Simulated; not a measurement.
Polycrystal shear modulus (GPa) of solids drawn from the class of elemental solids other than molecular ones, at two levels: PBEsol (plane waves, PAW), and r²SCAN (PAW).

```
solid   PBEsol  r²SCAN  shift (%)
------  ------  ------  ---------
fcc Sr    6.57    5.19        -21
hcp Tl    5.99    4.10        -32
bcc Ba    6.40    6.15       -3.9
fcc Pd    51.2    39.5        -23
fcc Ca    8.51    9.46      +11.2
bcc K     1.26    1.23       -2.4
fcc Rh     175     164       -6.3
bcc Rb    0.96    0.93       -3.1
hcp Re     189     181       -4.2
hcp Zn    52.2    52.7       +1.0
```

The shifts run from -32 % to +11.2 %, with a median of -4.1 %.

Over all 10 rows r²SCAN is the larger in 2.

The program's runs of these crystals have no spin polarisation. A magnetic state wasn't tried for fcc Pd, fcc Rh with meta-GGA or hybrid levels, which favour moments.

Spin–orbit coupling is left out, also for the solids with elements from indium on (hcp Tl, bcc Ba, hcp Re); its size isn't shown.

Each level is taken at its own relaxed cell. The program's density-functional and Hartree–Fock values are scalar-relativistic unless marked +SOC, with PAW data made under PBE.
